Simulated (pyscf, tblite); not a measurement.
## Routes from HF (SMILES F) + F–Si:–F (SMILES F[Si]F) [singlet]

Candidate steps break at most two bonds and form at most two. Each was searched with GFN2-xTB (tblite) first. Structures and frequencies: ωB97X-D3(BJ)/def2-SVP in PySCF. Correlated levels are frozen-core, on RHF or UHF. ΔMP2 is the change of the MP2 total energy from the triple- to the quadruple-zeta basis. Energies: CCSD(T)/def2-TZVPP + ΔMP2(QZVPP), kcal/mol, from the separated reactants, singlet surface; ΔG‡ with ideal gas, 1 atm, RRHO with modes under 100 cm⁻¹ raised to 100, one conformer, R ln 2 for chiral ones without a mode under 150 cm⁻¹.

| products | type | ΔE‡ | ΔE | ΔG‡ 298 K | ΔG‡ 900 K | ν‡ (cm⁻¹) |
|---|---|---|---|---|---|---|
| F–Si:–F [singlet] + HF | four-centre exchange | 11.3 | 0.0 | 20.4 | 41.4 | 627i |
| F–SiH(F)–F | insertion | 21.2 | -71.2 | 29.0 | 48.6 | 1385i |

Row 1: On the reactant side the descent ends in a complex, 4.5 kcal/mol under the separated species and 12.5 kcal/mol under the saddle at ωB97X-D3(BJ)/def2-TZVP. On the product side the descent ends in a complex, 4.5 kcal/mol under the separated species and 12.5 kcal/mol under the saddle at ωB97X-D3(BJ)/def2-TZVP. 

Candidates for which no direct saddle was found, with how the search ended (this doesn't prove that none exists):
- F–F + F–SiH:: products over 85 kcal/mol up at GFN2-xTB; not searched further

Plain bond fissions and candidates not yet searched are not listed, and one of them may be faster. Each barrier is that of the saddle found; lower ones may exist. The CCSD(T) − MP2 part came from the unnamed code, without density fitting, on the same reference.
